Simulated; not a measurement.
The input, for the program:

```yaml
crystal:
  periodic: [false, false, false]
  atoms:
    - {symbol: Al, position_ang: [0.000000, 0.000000, 0.187600]}
    - {symbol: P, position_ang: [0.000000, 0.000000, -1.956600]}
    - {symbol: H, position_ang: [0.000000, 0.000000, 1.769000]}
basis:
  gaussian: {orbitals: cc-pVDZ}
magnetization: {spin_polarized: false, initial_magnetization: 3}
correlation: {method: bccd_t, electrons: outside_noble_gas}
accuracy: high
```

```sh
$ dft run in.yaml --threads 1 --pin off --events-out ev --progress --plain --max-ram 2393MiB
```

Output:

```
796 factors; integrals over basis functions are off by at most 3.4e-9 eV
mean field evaluation 1: about -15866.2811 eV, gradient 6.6e0 eV
mean field evaluation 2: about -15866.2862 eV, gradient 6.6e0 eV
mean field evaluation 4: about -15866.7270 eV, gradient 7.4e-1 eV
mean field evaluation 8: about -15866.7341 eV, gradient 9.0e-4 eV
mean field evaluation 16: about -15866.7341 eV, gradient 2.6e-5 eV
mean field evaluation 32: about -15867.3143 eV, gradient 6.9e-2 eV
mean field evaluation 64: about -15866.7341 eV, gradient 6.0e-8 eV
mean field evaluation 96: about -15867.2921 eV, gradient 2.4e-6 eV
mean field evaluation 128: about -15867.3034 eV, gradient 9.2e-1 eV
mean field evaluation 160: about -15867.2921 eV, gradient 3.0e-3 eV
...
cycle  13  -4.41633350 eV  change    1.6e-7 eV  update   1.8e-7
cycle  14  -4.41633353 eV  change   -3.4e-8 eV  update   8.8e-8
cycle  15  -4.41633354 eV  change   -1.2e-8 eV  update   4.7e-8
cycle  16  -4.41633356 eV  change   -2.0e-8 eV  update   2.8e-8
cycle  17  -4.41633348 eV  change    8.1e-8 eV  update   7.1e-8
cycle  18  -4.41633347 eV  change    1.4e-8 eV  update   2.8e-8
cycle  19  -4.41633346 eV  change    3.3e-9 eV  update   8.7e-9
cycle  20  -4.41633346 eV  change    1.2e-9 eV  update   3.8e-9
cycle  21  -4.41633346 eV  change   3.3e-11 eV  update   1.5e-9
cycle  22  -4.41633346 eV  change  -1.5e-11 eV  update  6.1e-10
perturbative correction -0.12388102 eV, -0.0045525435 hartree
Total energy: -15871.83236437 eV, -583.2790810763 hartree
```

Ran on 1 thread of Intel Xeon, shared host: 24 s wall, 0.15 GiB peak host memory.
